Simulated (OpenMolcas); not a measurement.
# Cl2Mg (SMILES [Cl][Mg][Cl]) at PW6B95/ANO-R1 (sfX2C)

Aim: the vertical singlet–triplet gap of Cl2Mg at PW6B95/ANO-R1 (sfX2C), from 2 runs. 

Program for the calculation: OpenMolcas 26.06.

## (1) The system as given

Cl2Mg has 3 atoms, charge 0, and is taken as a singlet. SMILES: `[Cl][Mg][Cl]`. Geometry: relaxed at PBE0-D4/def2-TZVP.

Bond lengths: Cl1–Mg2 2.169 Å, Mg2–Cl3 2.169 Å. Angles: Cl1–Mg2–Cl3 179.9°.

## (2) Energy and gradient at PW6B95/ANO-R1 (sfX2C)

Input file mol.xyz:

```xyz
3

Cl     0.464200     2.042800     0.469200
Mg    -0.005100    -0.021200    -0.004700
Cl    -0.470100    -2.086400    -0.477600
```

Input file job.input:

```
&GATEWAY
  Coord = mol.xyz
  Basis = ANO-R1
  Group = NoSym

&SEWARD

&SCF
  KSDFT = HYB_MGGA_XC_PW6B95
  PrOrbitals = 0

&ALASKA
```

The run is started by

```console
$ export MOLCAS_MEM=1860
$ pymolcas job.input > job.log
```

Standard output, cut to the lines that bear on the results:

```text
--- Start Module: gateway ---
[...]
--- Stop Module: gateway /rc=_RC_ALL_IS_WELL_ ---
[...]
      Basis functions           54
[...]
--- Start Module: scf ---
[...]
       Convergence after 106 Iterations
[...]
::    Total KS-DFT energy                           -1124.7211084163
[...]
      Total spin, S                                     0.0000000000
[...]
      Total electronic charge=   46.000000
      Total            charge=   -0.000000
[...]
      Dipole Moment (debye):
      Origin of the operator (angstrom)=   -0.0035   -0.0216   -0.0043
                   X= -1.0765E-02               Y=  2.9740E-03               Z= -2.5087E-03           Total=  1.1447E-02
      Quadrupole Moment (debye*angstrom):
[...]
--- Stop Module: scf /rc=_RC_ALL_IS_WELL_ ---
[...]
--- Start Module: alaska ---
[...]
 *              Molecular gradients               *
 **************************************************
  Irreducible representation: a
 ------------------------------------------------------------------------------------------
                              X                       Y                       Z
 ------------------------------------------------------------------------------------------
  CL1              -4.63887888707770E-04   -2.14620189111514E-03   -4.86045874922070E-04
  MG2              -4.19886038064352E-05    5.64139549495517E-06   -1.07842824885480E-05
  CL3               5.05876492517654E-04    2.14056049563638E-03    4.96830157411754E-04
 ------------------------------------------------------------------------------------------
--- Stop Module: alaska /rc=_RC_ALL_IS_WELL_ ---
[...]
```

It took 45 s on 1 thread of Intel Xeon Platinum 8259CL at 2.50GHz (Skylake/Cascade Lake), shared host; peak memory 0.39 GiB.

## (3) The triplet

mol.xyz is that of step 2.

Input file job.inp:

```
* Cl2Mg Kohn-Sham DFT
&GATEWAY
COORD
mol.xyz
BASIS
ANO-R1
GROUP
NoSym
&SEWARD
&SCF
UHF
SPIN
3
KSDFT
HYB_MGGA_XC_PW6B95
PRORBITALS
0
&ALASKA
```

The run is started by

```console
$ export MOLCAS_MEM=1860
$ pymolcas job.inp > job.log
```

Standard output, cut to the lines that bear on the results:

```text
--- Start Module: gateway ---
[...]
--- Stop Module: gateway /rc=_RC_ALL_IS_WELL_ ---
[...]
      Basis functions           54
[...]
--- Start Module: scf ---
[...]
       Convergence after  24 Iterations
[...]
::    Total KS-DFT energy                           -1124.5180648908
[...]
      Total spin, S                                     1.0010628933
[...]
      Total electronic charge=   46.000000
      Total            charge=   -0.000000
[...]
      Dipole Moment (debye):
      Origin of the operator (angstrom)=   -0.0035   -0.0216   -0.0043
                   X=  2.4134E-03               Y= -6.3013E-04               Z=  5.6848E-04           Total=  2.5583E-03
      Quadrupole Moment (debye*angstrom):
[...]
--- Stop Module: scf /rc=_RC_ALL_IS_WELL_ ---
[...]
--- Start Module: alaska ---
[...]
 *              Molecular gradients               *
 **************************************************
  Irreducible representation: a
 ------------------------------------------------------------------------------------------
                              X                       Y                       Z
 ------------------------------------------------------------------------------------------
  CL1              -8.96350120060108E-03   -3.92817893844555E-02   -9.02808734129712E-03
  MG2               1.41791801402169E-04   -3.92630869637811E-05    3.30257888390192E-05
  CL3               8.82170939919780E-03    3.93210524714043E-02    8.99506155246099E-03
 ------------------------------------------------------------------------------------------
--- Stop Module: alaska /rc=_RC_ALL_IS_WELL_ ---
[...]
```

It took 27 s on 1 thread of Intel Xeon Platinum 8259CL at 2.50GHz (Skylake/Cascade Lake), shared host; peak memory 0.39 GiB.

## (4) What came out

At PW6B95/ANO-R1 (sfX2C):

```
                                        quantity           value
                           singlet: total energy  -1124.72111 Eh
                          singlet: dipole moment          0.01 D
                            singlet: HOMO energy        -8.54 eV
                            singlet: LUMO energy        -1.45 eV
                          singlet: HOMO–LUMO gap         7.10 eV
               singlet: largest force on an atom      0.116 eV/Å
                           triplet: total energy  -1124.51806 Eh
                          triplet: dipole moment          0.00 D
     triplet: HOMO energy (highest over α and β)        -3.45 eV
                                   triplet: ⟨S²⟩           2.003
vertical energy of the triplet above the singlet        5.525 eV
```

In words: This program's gradients are faulty for this kind of reference, so any forces in the log (triplet) can't be trusted; the energy can. At this shape the triplet lies 5.53 eV (533 kJ/mol) above the singlet. Mulliken charges (singlet) run from -0.52 on Cl1 to +1.05 on Mg2; they depend strongly on the basis.
